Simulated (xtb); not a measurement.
**C4H3P (SMILES C#CP1C=C1) at GFN-FF**

What is the energy change on altering one bond length of C4H3P at GFN-FF? 

The calculation is run with xtb 6.7.1.

10 further runs of the same task are left out: 10 set aside as unsound or not needed.

## 1. The system as given

The species is C4H3P (8 atoms), meant as a singlet with charge 0. SMILES: `C#CP1C=C1`. The coordinates come from a GFN2-xTB relaxation.

Bond lengths: C1–C2 1.203 Å, C2–P3 1.781 Å, P3–C4 1.841 Å, P3–C5 1.841 Å, C4–C5 1.307 Å, C1–H6 1.052 Å, C4–H7 1.067 Å, C5–H8 1.068 Å. Some angles: C1–C2–P3 175.0°, C2–P3–C4 99.5°, C2–P3–C5 99.5°, C4–P3–C5 41.6°, P3–C4–C5 69.2°, P3–C5–C4 69.2°, C2–C1–H6 178.1°, P3–C4–H7 145.8°, C5–C4–H7 144.9°, P3–C5–H8 145.9°.

## 2. Energy and forces at GFN-FF

File .CHRG:

```
0
```

File .UHF:

```
0
```

File geom.xyz:

```xyz
8

C     -0.09475     1.77842     1.49300
C      0.11051     0.65563     1.11182
P      0.42963    -1.04703     0.69795
C      0.64541    -0.88324    -1.12295
C     -0.59169    -1.18430    -0.82749
H     -0.27326     2.77084     1.79223
H      1.33289    -0.69450    -1.91736
H     -1.55874    -1.39583    -1.22721
```

Command:

```
$ xtb --grad --gfnff -P 1 -- geom.xyz | tee run.log
```

Log:

```text
* xtb version 6.7.1
[...]
         ::                     SUMMARY                     ::
         :::::::::::::::::::::::::::::::::::::::::::::::::::::
         :: total energy              -1.686946402115 Eh    ::
         :: gradient norm              0.064223317826 Eh/a0 ::
         ::.................................................::
         :: bond energy               -1.800648497898 Eh    ::
         :: angle energy               0.037401427470 Eh    ::
         :: torsion energy             0.004240857796 Eh    ::
         :: repulsion energy           0.079832818340 Eh    ::
         :: electrostat energy        -0.004044121102 Eh    ::
         :: dispersion energy         -0.003923445086 Eh    ::
         :: HB energy                 -0.000000000010 Eh    ::
         :: XB energy                  0.000000000000 Eh    ::
         :: bonded atm energy          0.000194558375 Eh    ::
         :: external energy            0.000000000000 Eh    ::
         :: add. restraining           0.000000000000 Eh    ::
         :: total charge              -0.000000000000 e     ::
[...]
molecular dipole:
                 x           y           z       tot (Debye)
 q only:       -0.003      -0.057      -0.068       0.225
           -------------------------------------------------
          | TOTAL ENERGY               -1.686946402115 Eh   |
          | GRADIENT NORM               0.064223317826 Eh/α |
           -------------------------------------------------
########################################################################
[WARNING] Runtime exception occurred
-1- gfnff_setup: Could not read topology file.
########################################################################
[...]
```

Standard error:

```text
normal termination of xtb
```

Wall time 0.022 s (1 thread of Intel Xeon Platinum 8259CL at 2.50GHz (Skylake/Cascade Lake), shared host).

## 3. The distorted shape, same level

File input.inp:

```
$chrg 0
$spin 0
$end
```

File struc.xyz:

```xyz
8

C      0.05030     1.81015     1.55296
C      0.25556     0.68736     1.17178
P      0.57468    -1.01530     0.75791
C      0.79046    -0.85151    -1.06299
C     -0.44664    -1.15257    -0.76753
H     -0.12821     2.80257     1.85219
H      1.47794    -0.66277    -1.85740
H     -1.55874    -1.39583    -1.22721
```

Command:

```
$ xtb --input input.inp --grad --gfnff -- struc.xyz > run.log
```

Log:

```text
* xtb version 6.7.1
[...]
         ::                     SUMMARY                     ::
         :::::::::::::::::::::::::::::::::::::::::::::::::::::
         :: total energy              -1.673900394069 Eh    ::
         :: gradient norm              0.124019492643 Eh/a0 ::
         ::.................................................::
         :: bond energy               -1.779312730957 Eh    ::
         :: angle energy               0.035584933702 Eh    ::
         :: torsion energy             0.003960037827 Eh    ::
         :: repulsion energy           0.073517996976 Eh    ::
         :: electrostat energy        -0.003933256785 Eh    ::
         :: dispersion energy         -0.003910533162 Eh    ::
         :: HB energy                 -0.000000000005 Eh    ::
         :: XB energy                  0.000000000000 Eh    ::
         :: bonded atm energy          0.000193158335 Eh    ::
         :: external energy            0.000000000000 Eh    ::
         :: add. restraining           0.000000000000 Eh    ::
         :: total charge               0.000000000000 e     ::
[...]
molecular dipole:
                 x           y           z       tot (Debye)
 q only:       -0.000      -0.053      -0.066       0.215
           -------------------------------------------------
          | TOTAL ENERGY               -1.673900394069 Eh   |
          | GRADIENT NORM               0.124019492643 Eh/α |
           -------------------------------------------------
########################################################################
[WARNING] Runtime exception occurred
-1- gfnff_setup: Could not read topology file.
########################################################################
[...]
```

Standard error:

```text
normal termination of xtb
```

It took 0.026 s on 1 thread of Intel Xeon Platinum 8259CL at 2.50GHz (Skylake/Cascade Lake), shared host.

## 4. Summary of results

At GFN-FF:

| quantity | value |
| --- | --- |
| first shape: steric energy (arbitrary zero) | -1.68695 Eh |
| first shape: dipole moment (from atomic charges) | 0.23 D |
| first shape: dispersion energy | -10.30 kJ/mol |
| first shape: largest force on an atom | 1.757 eV/Å |
| distorted shape: steric energy (arbitrary zero) | -1.67390 Eh |
| distorted shape: dipole moment (from atomic charges) | 0.21 D |
| distorted shape: dispersion energy | -10.27 kJ/mol |
| distorted shape: largest force on an atom | 4.554 eV/Å |
| energy change with the C5–H8 bond stretched from 1.068 to 1.228 Å | 0.355 eV |

With the C5–H8 bond stretched from 1.068 to 1.228 Å the energy rises by 0.35 eV (8.2 kcal/mol). The first shape isn't relaxed at this level, so the change isn't measured from a minimum. The largest force (first shape) is 1.76 eV/Å: the shape isn't a stationary point for this species at this level.
